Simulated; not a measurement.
Input file:

```yaml
crystal:
  periodic: [false, false, false]
  atoms:
    - {symbol: C, position_ang: [0.000000, -0.255768, 2.229483]}
    - {symbol: Si, position_ang: [0.000000, 0.139403, 0.547404]}
    - {symbol: P, position_ang: [0.000000, -0.042580, -1.459902]}
    - {symbol: H, position_ang: [0.000000, 0.471873, 3.042753]}
basis:
  gaussian: {orbitals: STO-3G}
total_charge: 1
magnetization: {spin_polarized: true, initial_magnetization: 1}
correlation: {method: ccsdt_q_b, electrons: all}
```

```sh
$ dft run in.yaml --threads 1 --pin off --events-out ev --progress --plain --max-ram 2393MiB
```

The program prints:

```
407 factors; integrals over basis functions are off by at most 2.9e-8 eV
mean field evaluation 1: about -17955.6745 eV, gradient 2.5e1 eV
mean field evaluation 2: about -17955.6880 eV, gradient 2.5e1 eV
mean field evaluation 4: about -17960.7517 eV, gradient 4.6e0 eV
mean field evaluation 8: about -17961.6443 eV, gradient 2.3e0 eV
mean field evaluation 16: about -17963.1606 eV, gradient 3.0e-1 eV
mean field evaluation 32: about -17963.1651 eV, gradient 2.6e-2 eV
mean field evaluation 64: about -17961.2641 eV, gradient 1.3e0 eV
mean field evaluation 96: about -17961.1866 eV, gradient 3.0e0 eV
mean field evaluation 128: about -17961.4300 eV, gradient 8.3e0 eV
mean field evaluation 160: about -17963.3266 eV, gradient 9.0e-1 eV
...
mean field -17963.54813747 eV, -660.1482179217 hartree, gradient 1.9e-6 eV, S^2 2.219441; 37 other end points of the search recorded, 0 dependent functions left out
determinant -17963.54813747 eV, -660.1482179217 hartree, with singles and doubles -17967.30357195 eV, -660.2862275935 hartree
determinant -17963.36316414 eV, -660.1414202774 hartree, with singles and doubles -17967.04771315 eV, -660.2768249561 hartree
determinant -17963.23498355 eV, -660.1367097276 hartree, with singles and doubles -17967.03240044 eV, -660.2762622244 hartree
determinant -17963.19926973 eV, -660.1353972687 hartree, with singles and doubles -17966.78461713 eV, -660.2671563554 hartree
determinant -17963.16519929 eV, -660.1341452032 hartree, with singles and doubles -17967.15065040 eV, -660.2806078300 hartree
determinant -17963.15994310 eV, -660.1339520417 hartree, with singles and doubles -17967.17339405 eV, -660.2814436439 hartree
determinant -17962.76867254 eV, -660.1195731138 hartree, with singles and doubles -17966.80973055 eV, -660.2680792568 hartree
determinant -17962.53958324 eV, -660.1111542375 hartree, with singles and doubles -17966.93077272 eV, -660.2725274744 hartree
determinant -17962.15640156 eV, -660.0970725706 hartree, with singles and doubles -17965.56402051 eV, -660.2223002572 hartree
determinant -17962.12984966 eV, -660.0960968063 hartree, with singles and doubles -17966.89381843 eV, -660.2711694293 hartree
determinant -17962.12786501 eV, -660.0960238717 hartree, with singles and doubles -17966.23399543 eV, -660.2469213812 hartree
determinant -17962.09329036 eV, -660.0947532766 hartree, with singles and doubles -17966.72107560 eV, -660.2648212474 hartree
determinant -17961.86712381 eV, -660.0864418092 hartree, with singles and doubles -17965.74833820 eV, -660.2290738071 hartree
determinant -17961.72165652 eV, -660.0810959850 hartree, with singles and doubles -17965.84850633 eV, -660.2327549182 hartree
determinant -17961.39355445 eV, -660.0690384563 hartree, with singles and doubles -17966.13750932 eV, -660.2433755822 hartree
determinant -17961.31915158 eV, -660.0663042012 hartree, with singles and doubles -17966.16827874 eV, -660.2445063376 hartree
determinant -17961.29937819 eV, -660.0655775424 hartree, with singles and doubles -17966.07940112 eV, -660.2412401453 hartree
determinant -17961.13032332 eV, -660.0593648907 hartree, with singles and doubles -17966.04737026 eV, -660.2400630326 hartree
determinant -17960.66007833 eV, -660.0420837058 hartree, with singles and doubles -17964.72564771 eV, -660.1914906249 hartree
determinant -17960.51765773 eV, -660.0368498453 hartree, with singles and doubles -17964.95880824 eV, -660.2000591164 hartree
determinant -17960.33406302 eV, -660.0301028643 hartree, with singles and doubles -17964.71373771 eV, -660.1910529406 hartree
determinant -17960.16724129 eV, -660.0239722787 hartree, with singles and doubles -17963.76356819 eV, -660.1561348546 hartree
determinant -17963.54813747 eV, -660.1482179217 hartree, with singles and doubles -17967.39782486 eV, -660.2896913241 hartree
determinant -17963.36316414 eV, -660.1414202774 hartree, with singles and doubles -17967.08332672 eV, -660.2781337303 hartree
determinant -17963.23498355 eV, -660.1367097276 hartree, with singles and doubles -17967.27297567 eV, -660.2851032009 hartree
determinant -17963.19926973 eV, -660.1353972687 hartree, with singles and doubles -17967.12744270 eV, -660.2797549628 hartree
determinant -17963.16519929 eV, -660.1341452032 hartree, with singles and doubles -17967.28326914 eV, -660.2854814788 hartree
determinant -17963.15994310 eV, -660.1339520417 hartree, with singles and doubles -17967.30664516 eV, -660.2863405319 hartree
determinant -17962.76867254 eV, -660.1195731138 hartree, with singles and doubles -17966.90234113 eV, -660.2714826326 hartree
determinant -17962.53958324 eV, -660.1111542375 hartree, with singles and doubles -17966.99910644 eV, -660.2750386923 hartree
determinant -17962.12984966 eV, -660.0960968063 hartree, with singles and doubles -17967.14194086 eV, -660.2802877604 hartree
determinant -17962.80506280 eV, -660.1209104312 hartree, with singles and doubles -17967.20909996 eV, -660.2827558118 hartree
determinant -17961.81529082 eV, -660.0845369819 hartree, with singles and doubles -17966.97366749 eV, -660.2741038282 hartree
reference -17963.54813747 eV, -660.1482179217 hartree; 18, 17 occupied and 6, 7 virtual orbitals, 407 factors
second order -2.25489294 eV of doubles, -0.00000000 eV of singles
...
cycle  38  -4.18720823 eV  change   -4.3e-6 eV  update   2.6e-6
cycle  39  -4.18721317 eV  change   -4.9e-6 eV  update   1.8e-6
cycle  40  -4.18721564 eV  change   -2.5e-6 eV  update   1.4e-6
cycle  41  -4.18721769 eV  change   -2.1e-6 eV  update   1.1e-6
cycle  42  -4.18722090 eV  change   -3.2e-6 eV  update   9.5e-7
cycle  43  -4.18722226 eV  change   -1.4e-6 eV  update   6.8e-7
cycle  44  -4.18722312 eV  change   -8.7e-7 eV  update   5.2e-7
cycle  45  -4.18722410 eV  change   -9.8e-7 eV  update   4.4e-7
cycle  46  -4.18722507 eV  change   -9.7e-7 eV  update   3.7e-7
cycle  47  -4.18722527 eV  change   -2.0e-7 eV  update   2.7e-7
perturbative correction -0.07255334 eV, -0.0026662862 hartree
Total energy: -17967.80791608 eV, -660.3047618984 hartree
```

The T1 diagnostic is 0.071.

Ran on 1 thread of Arm Neoverse V1, shared host: 92 s wall, 1.4 GiB peak host memory.
